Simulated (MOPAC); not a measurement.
MOPAC input (PM3):

```
PM3 FORCE THERMO(298,298) PRECISE LET UHF MS=0.5 GEO-OK AUX(PRECISION=9) THREADS=1
ClO

Cl    0.00000000 1    0.00000000 1   -0.49947806 1
O     0.00000000 1    0.00000000 1    1.06818466 1
```

From the last part of the output:

```
     O    2   4.797803   4.797789

          HEAT OF FORMATION =       8.270448 KCALS/MOLE

          ZERO POINT ENERGY       1.229 KCAL/MOL

           NORMAL COORDINATE ANALYSIS (Total motion = 1 Angstrom)

   Root No.       1

                 1 Sig

                 859.4

           1   -0.3110
           2    0.0000
           3    0.0000
           4    0.6890
           5   -0.0000
           6   -0.0000

           MASS-WEIGHTED COORDINATE ANALYSIS (NORMAL COORDINATES)

   Root No.       1

                 1 Sig

                 859.4

           1   -0.5576
           2    0.0000
           3    0.0000
           4    0.8301
           5   -0.0000
           6   -0.0000

          DESCRIPTION OF VIBRATIONS

 VIBRATION          1    1Sig        ATOM PAIR     ENERGY CONTRIBUTION    RADIAL
 FREQUENCY           859.45         Cl1 -- O 2        +100.0% (100.0%)    100.0%
 TRANSITION DIPOLE   3.4492
 TRAVEL (Ang.)       0.0844
 REDUCED MASS       11.0243
 EFFECTIVE MASS     21.2303
 FORCE CONSTANT      4.7978

      SYMMETRY NUMBER FOR POINT-GROUP C*v =  1

          SYSTEM IS A GROUND STATE

 ClO

          MOLECULE IS LINEAR

          THERE ARE  1 GENUINE VIBRATIONS IN THIS SYSTEM
          THIS THERMODYNAMICS CALCULATION IS LIMITED TO
          MOLECULES WHICH HAVE NO INTERNAL ROTATIONS

                    CALCULATED THERMODYNAMIC PROPERTIES
                                          *
   TEMP. (K)   PARTITION FUNCTION   H.O.F.    ENTHALPY  HEAT CAPACITY ENTROPY
                                   KCAL/MOL   CAL/MOLE    CAL/K/MOL  CAL/K/MOL

 298.00  VIB.     0.1016D+01                    39.3774     0.5571     0.1637
         ROT.     0.3329D+03                   592.1869     1.9872    13.5284
         INT.     0.3382D+03                   631.5643     2.5443    13.6922
         TRA.     0.3568D+27                  1480.4672     4.9680    37.7350
         TOT.                        8.270    2112.0315     7.5123    51.4271

   *: NOTE: HEATS OF FORMATION ARE RELATIVE TO THE
            ELEMENTS IN THEIR STANDARD STATE AT 298K
              (=  Standard Enthalpy of Formation).

            Hvib:  Zero-point energy is not included.
                   frequencies of less than zero cm-1 are not included.
            Hrot = (3/2)RT
            Htra = (3/2)RT + pV = (5/2)RT

            Heat capacity is Cp, not Cv

          For more information, see: HTTP://OpenMOPAC.net/Manual/thermochemistry.html

           FORCE CONSTANT IN CARTESIAN COORDINATES (Millidynes/A)

    ATOM   CHEMICAL       X               Y               Z
   NUMBER   SYMBOL  FORCE CONSTANT  FORCE CONSTANT  FORCE CONSTANT

      1      Cl        4.797803        0.000072        0.000072
      2       O        4.797804        0.000072        0.000072

 **********************
 *                    *
 * JOB ENDED NORMALLY *
 *                    *
 **********************

 == MOPAC DONE ==
```
